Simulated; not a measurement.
For Al₂CdS₄ (I-4, No. 82), PBE-D3(BJ) (PAW) gives:

| Quantity | Result |
|---|---|
| lattice constant a | 5.524 Å |
| lattice parameter c | 10.110 Å |
| cohesive energy | 4.10 eV/atom |

Problem. What does HSE06 (plane waves, PAW) give for the same quantities?

Solution. 
- lattice constant a: 5.606 Å (goes up by 1.5 %)
- lattice parameter c: 10.193 Å (rises by 0.8 %)
- cohesive energy: 3.85 eV/atom (falls by 0.25 eV/atom)

Changes are worked out from the printed values.

Unless a cell is named, each level is at its own relaxed cell (PBE-D3(BJ) 22.04, HSE06 22.88 Å³/atom).

The program's density-functional and Hartree–Fock values are scalar-relativistic unless marked +SOC, with PAW data made under PBE.
